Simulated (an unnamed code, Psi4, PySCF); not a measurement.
C₂H₅O₂, charge +1, singlet, at the geometry of the source list. Base run: CAMB3LYP/STO-3G in PySCF.

PySCF was given this input:
```python
from pyscf import gto, scf, dft

mol = gto.M(
    atom='''
C    -0.07943100    0.61048000   -0.06917100
O     0.08695300    1.81600400   -0.06917100
O    -1.31588000    0.04088400   -0.06917100
H    -1.94707700    0.78950200   -0.06917100
C     0.99434500   -0.43682800   -0.06917100
H     1.96875800    0.04778500   -0.06917100
H     0.88923000   -1.07243300    0.81257600
H     0.88923000   -1.07243300   -0.95091800
H    -1.48613000   -0.72296300    0.55336600
''',
    basis='sto-3g',
    charge=1,
    verbose=4,
)

mf = dft.RKS(mol)
mf.xc = 'camb3lyp'
mf.kernel()
```

The same geometry, method and basis name were run in the unnamed code and Psi4 and PySCF, at each program's defaults and at the settings that a row names. The base is PySCF at its defaults. Differences at the defaults can come from grids, fitting, cores and function types together.

```tsv
code and settings	ΔE vs base (mEh)	basis functions	E (Eh)	SCF cycles
PySCF, defaults (exact integrals, its default grid, spherical functions)	0.000	25	-226.22949	10
Psi4, defaults (density fitting with its default set, its default grid, spherical functions)	-1.244	25	-226.23074	9
unnamed code, defaults (factorised integrals, its default grid, spherical functions)	-0.004	25	-226.22950	-
PySCF, density fitting with def2-universal-jkfit	-1.239	25	-226.23073	10
PySCF, fine grid	-0.004	25	-226.22950	10
Psi4, exact integrals, spherical functions, fine grid	-0.004	25	-226.22950	12
unnamed code, high accuracy	-0.004	25	-226.22950	-
```
